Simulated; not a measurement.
Born–Oppenheimer molecular dynamics of BH6N2 (9 atoms, charge 0, multiplicity 2). It starts at the highest image of a converged band, a first-order saddle point between two minima.

Level of theory: UHF/def2-SVP.

- ensemble: NVE (velocity Verlet)
- time step: 0.5 fs
- steps asked: 200
- starting velocities drawn for: 100 K
- seed: 6289

Frames 1 fs apart, positions in Å, forces in eV/Å.

Velocities at 25 fs (Å/ps):

```
B 0.38 3.31 -2.09
H -3.56 -14.38 36.48
N -0.04 0.44 -2.53
H 3.85 4.51 2.74
H 3.12 -7.59 1.59
N 0.50 -0.23 -1.75
H -4.06 5.83 5.76
H -3.72 -4.20 -1.60
H -6.19 -22.54 36.88
```

```xyz
9
Properties=species:S:1:pos:R:3:forces:R:3 time_fs=25 energy_less_start_eV=-0.118 T=230
B 0.009 0.059 -0.198 0.57 0.09 0.25
H -0.169 -0.573 1.600 0.29 -0.44 0.90
N 1.287 0.100 -0.767 -0.15 0.04 -0.31
H 2.074 -0.096 -0.187 0.18 0.06 -0.11
H 1.508 0.248 -1.735 -0.03 -0.04 0.16
N -1.270 0.202 -0.705 -0.05 0.08 -0.56
H -2.055 0.033 -0.124 -0.38 0.04 0.08
H -1.480 0.326 -1.671 -0.20 0.04 -0.24
H -0.073 -0.944 2.299 -0.23 0.13 -0.16
9
Properties=species:S:1:pos:R:3:forces:R:3 time_fs=26 energy_less_start_eV=-0.158 T=275
B 0.010 0.063 -0.200 0.57 0.09 0.29
H -0.171 -0.589 1.641 0.27 -0.49 0.96
N 1.287 0.100 -0.770 0.07 -0.05 0.07
H 2.078 -0.091 -0.185 -0.05 0.11 -0.25
H 1.511 0.240 -1.733 0.00 0.00 -0.09
N -1.270 0.202 -0.707 -0.43 0.01 -0.37
H -2.061 0.039 -0.118 -0.03 0.11 -0.17
H -1.485 0.322 -1.673 -0.17 0.03 -0.18
H -0.080 -0.966 2.335 -0.22 0.19 -0.26
9
Properties=species:S:1:pos:R:3:forces:R:3 time_fs=27 energy_less_start_eV=-0.204 T=326
B 0.011 0.066 -0.202 0.53 0.10 0.32
H -0.171 -0.610 1.691 0.19 -0.36 0.71
N 1.287 0.101 -0.772 0.23 -0.11 0.33
H 2.082 -0.085 -0.186 -0.20 0.14 -0.33
H 1.514 0.233 -1.732 0.02 0.03 -0.31
N -1.270 0.201 -0.709 -0.76 -0.03 -0.29
H -2.067 0.046 -0.114 0.27 0.16 -0.38
H -1.491 0.318 -1.678 -0.11 0.01 -0.03
H -0.089 -0.986 2.368 -0.17 0.06 -0.03
9
Properties=species:S:1:pos:R:3:forces:R:3 time_fs=28 energy_less_start_eV=-0.249 T=376
B 0.012 0.070 -0.203 0.43 0.12 0.32
H -0.169 -0.635 1.748 0.09 -0.05 0.16
N 1.287 0.101 -0.775 0.30 -0.11 0.33
H 2.084 -0.078 -0.189 -0.21 0.13 -0.30
H 1.517 0.225 -1.734 0.00 0.04 -0.37
N -1.270 0.201 -0.711 -0.89 -0.04 -0.33
H -2.070 0.054 -0.113 0.40 0.17 -0.44
H -1.499 0.315 -1.682 -0.04 -0.01 0.12
H -0.100 -1.005 2.402 -0.09 -0.24 0.50
9
Properties=species:S:1:pos:R:3:forces:R:3 time_fs=29 energy_less_start_eV=-0.287 T=417
B 0.014 0.073 -0.205 0.28 0.13 0.33
H -0.166 -0.660 1.806 0.01 0.28 -0.42
N 1.288 0.101 -0.777 0.26 -0.06 0.05
H 2.084 -0.069 -0.195 -0.07 0.09 -0.16
H 1.520 0.218 -1.739 -0.06 0.02 -0.25
N -1.271 0.201 -0.714 -0.74 -0.01 -0.46
H -2.069 0.065 -0.117 0.30 0.14 -0.33
H -1.506 0.311 -1.686 0.03 -0.03 0.21
H -0.112 -1.027 2.440 -0.03 -0.56 1.03
9
Properties=species:S:1:pos:R:3:forces:R:3 time_fs=30 energy_less_start_eV=-0.328 T=463
B 0.017 0.077 -0.205 0.10 0.13 0.32
H -0.163 -0.682 1.860 0.01 0.35 -0.54
N 1.288 0.102 -0.779 0.17 0.01 -0.38
H 2.084 -0.060 -0.203 0.14 0.04 0.03
H 1.523 0.211 -1.746 -0.15 0.00 -0.02
N -1.273 0.201 -0.717 -0.36 0.02 -0.60
H -2.066 0.076 -0.123 0.03 0.08 -0.08
H -1.514 0.307 -1.687 0.08 -0.02 0.18
H -0.124 -1.054 2.488 -0.02 -0.60 1.09
9
Properties=species:S:1:pos:R:3:forces:R:3 time_fs=31 energy_less_start_eV=-0.373 T=512
B 0.019 0.081 -0.206 -0.09 0.12 0.29
H -0.159 -0.702 1.910 0.03 0.07 -0.08
N 1.289 0.102 -0.781 0.09 0.07 -0.73
H 2.085 -0.050 -0.211 0.31 0.00 0.18
H 1.524 0.204 -1.754 -0.23 -0.02 0.18
N -1.274 0.200 -0.720 0.11 0.04 -0.65
H -2.063 0.088 -0.130 -0.28 0.02 0.20
H -1.520 0.302 -1.687 0.11 -0.01 0.05
H -0.137 -1.087 2.546 -0.05 -0.29 0.55
9
Properties=species:S:1:pos:R:3:forces:R:3 time_fs=32 energy_less_start_eV=-0.404 T=547
B 0.021 0.085 -0.206 -0.27 0.11 0.26
H -0.156 -0.720 1.959 0.04 -0.32 0.55
N 1.289 0.102 -0.784 0.11 0.07 -0.84
H 2.089 -0.040 -0.216 0.33 -0.01 0.21
H 1.523 0.197 -1.760 -0.27 -0.02 0.27
N -1.276 0.200 -0.724 0.46 0.03 -0.54
H -2.062 0.101 -0.135 -0.45 -0.01 0.37
H -1.526 0.298 -1.687 0.11 0.01 -0.14
H -0.149 -1.122 2.609 -0.05 0.13 -0.15
9
Properties=species:S:1:pos:R:3:forces:R:3 time_fs=33 energy_less_start_eV=-0.427 T=573
B 0.023 0.089 -0.206 -0.41 0.11 0.22
H -0.152 -0.742 2.013 0.01 -0.56 0.92
N 1.290 0.102 -0.787 0.22 0.04 -0.66
H 2.095 -0.031 -0.220 0.17 0.01 0.12
H 1.520 0.189 -1.763 -0.25 -0.01 0.19
N -1.277 0.200 -0.728 0.54 -0.01 -0.27
H -2.065 0.113 -0.137 -0.36 0.00 0.33
H -1.530 0.294 -1.688 0.11 0.02 -0.28
H -0.163 -1.157 2.671 -0.03 0.40 -0.58
9
Properties=species:S:1:pos:R:3:forces:R:3 time_fs=34 energy_less_start_eV=-0.460 T=608
B 0.025 0.093 -0.206 -0.50 0.11 0.17
H -0.148 -0.769 2.076 -0.02 -0.53 0.86
N 1.291 0.103 -0.791 0.35 -0.02 -0.28
H 2.104 -0.021 -0.223 -0.07 0.04 -0.05
H 1.514 0.182 -1.765 -0.19 0.01 -0.01
N -1.278 0.200 -0.733 0.38 -0.05 0.05
H -2.071 0.125 -0.136 -0.07 0.02 0.13
H -1.534 0.290 -1.691 0.12 0.02 -0.31
H -0.176 -1.187 2.727 0.00 0.39 -0.56
9
Properties=species:S:1:pos:R:3:forces:R:3 time_fs=35 energy_less_start_eV=-0.493 T=644
B 0.026 0.098 -0.206 -0.54 0.11 0.12
H -0.144 -0.800 2.147 -0.01 -0.22 0.36
N 1.292 0.103 -0.795 0.40 -0.06 0.11
H 2.112 -0.011 -0.226 -0.27 0.07 -0.19
H 1.506 0.174 -1.767 -0.11 0.02 -0.23
N -1.279 0.200 -0.737 0.12 -0.07 0.27
H -2.079 0.138 -0.134 0.27 0.04 -0.13
H -1.537 0.286 -1.697 0.15 0.01 -0.21
H -0.190 -1.214 2.779 -0.01 0.09 -0.10
9
Properties=species:S:1:pos:R:3:forces:R:3 time_fs=36 energy_less_start_eV=-0.509 T=662
B 0.027 0.102 -0.206 -0.54 0.11 0.06
H -0.141 -0.834 2.220 0.04 0.25 -0.35
N 1.294 0.103 -0.799 0.30 -0.07 0.33
H 2.117 0.000 -0.231 -0.33 0.07 -0.25
H 1.497 0.167 -1.771 -0.05 0.03 -0.36
N -1.280 0.199 -0.741 -0.04 -0.06 0.31
H -2.083 0.151 -0.133 0.48 0.05 -0.31
H -1.538 0.282 -1.705 0.20 -0.01 -0.02
H -0.203 -1.240 2.830 -0.07 -0.36 0.58
```

Of the whole run (100 fs, mean temperature of the second half 772 K): The conserved energy stayed within 0.06 meV per atom of its start (net change -0.0072 meV per atom), so the integration is sound. The kinetic energy rose, since the run started high on the potential surface and went downhill. It ends in pieces (BH4N2 + H2), so much of that is their flight and rotation, not heat. A run of 0.1 ps of so small a system gives no equilibrium averages.

The run took 2.9 min on 1 thread of Arm Neoverse V1, with other jobs on the host, peak memory 0.13 GiB.
